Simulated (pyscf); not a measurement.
Addition across a multiple bond or ene-type step: HB=O + ethylene (H₂C=CH₂) → H₃C–CH₂–B=O

Gas phase, singlet surface, charge 0. Bonds broken: B1–H3. Bonds formed: B1–C4, H3–C5. Optimised with ωB97X-D3(BJ)/def2-SVP in PySCF. Correlated levels are frozen-core, on RHF or UHF. ΔMP2 is the change of the MP2 total energy from the triple- to the quadruple-zeta basis.

Transition state (Å):

```xyz
9

B     -0.6127    -0.3128     0.5723
O      0.0282    -0.3634     1.6502
H     -1.5700    -1.1157     0.2604
C     -0.3831     0.8169    -0.7405
C     -1.4211    -0.0679    -1.0590
H     -0.6161     1.8107    -0.3523
H      0.6191     0.6457    -1.1390
H     -1.2533    -0.9328    -1.7090
H     -2.4711     0.2161    -0.9337
```

One imaginary mode, 911i cm⁻¹; descent along it reached the two sides named, in the forms told below.

```json
[
 {"bond": "B1–H3", "change": "breaks", "reactant side (Å)": "1.184", "saddle": "1.288", "product side": "2.6"},
 {"bond": "B1–C4", "change": "forms", "reactant side (Å)": "3.2", "saddle": "1.747", "product side": "1.545"},
 {"bond": "H3–C5", "change": "forms", "reactant side (Å)": "3.4", "saddle": "1.691", "product side": "1.100"}
]
```

Electronic energies relative to the separated reactants (kcal/mol):

| level | barrier | reaction energy | reverse barrier |
|---|---|---|---|
| ωB97X-D3(BJ)/def2-TZVP | 44.7 | -41.5 | 86.2 |
| PBE/def2-TZVP | 38.0 | -39.3 | 77.3 |
| r²SCAN/def2-TZVP | 39.7 | -40.5 | 80.2 |
| B3LYP-D3(BJ)/def2-TZVP | 46.9 | -37.2 | 84.2 |
| PBE0-D3(BJ)/def2-TZVP | 38.7 | -43.3 | 82.0 |
| M06-2X/def2-TZVP | 44.6 | -38.9 | 83.5 |
| ωB97M-D3(BJ)/def2-TZVP | 46.3 | -39.0 | 85.3 |
| HF/def2-TZVP | 62.2 | -33.6 | 95.8 |
| MP2/def2-QZVPP | 48.6 | -39.4 | 88.0 |
| CCSD/def2-TZVPP | 51.7 | -37.4 | 89.1 |
| CCSD(T)/def2-TZVPP | 49.7 | -37.1 | 86.8 |
| CCSD(T)/def2-TZVPP + ΔMP2(QZVPP) | 49.6 | -37.1 | 86.7 |

With CCSD(T)/def2-TZVPP + ΔMP2(QZVPP) energies and thermal terms (ideal gas, 1 atm, RRHO with modes under 100 cm⁻¹ raised to 100, one conformer, R ln 2 for rigid chiral ones), in kcal/mol:

| T (K) | ΔH‡ | ΔG‡ | ΔH | ΔG |
|---|---|---|---|---|
| 298 | 49.9 | 60.1 | -33.6 | -24.1 |
| 600 | 49.7 | 70.4 | -33.6 | -14.5 |
| 900 | 49.9 | 80.8 | -33.2 | -5.0 |
| 1200 | 50.2 | 91.0 | -32.6 | +4.3 |

On the product side the descent ends with the methyl group close to eclipsed, which is near the top of its rotation and not a separate conformer, 2.5 kcal/mol over the staggered minimum and 83.6 kcal/mol under the saddle at ωB97X-D3(BJ). At the saddle there is also a short B–C contact that neither side keeps. This is the saddle that the search found; another between the same sides may lie lower. The CCSD(T) − MP2 part came from the unnamed code, without density fitting, on the same reference.
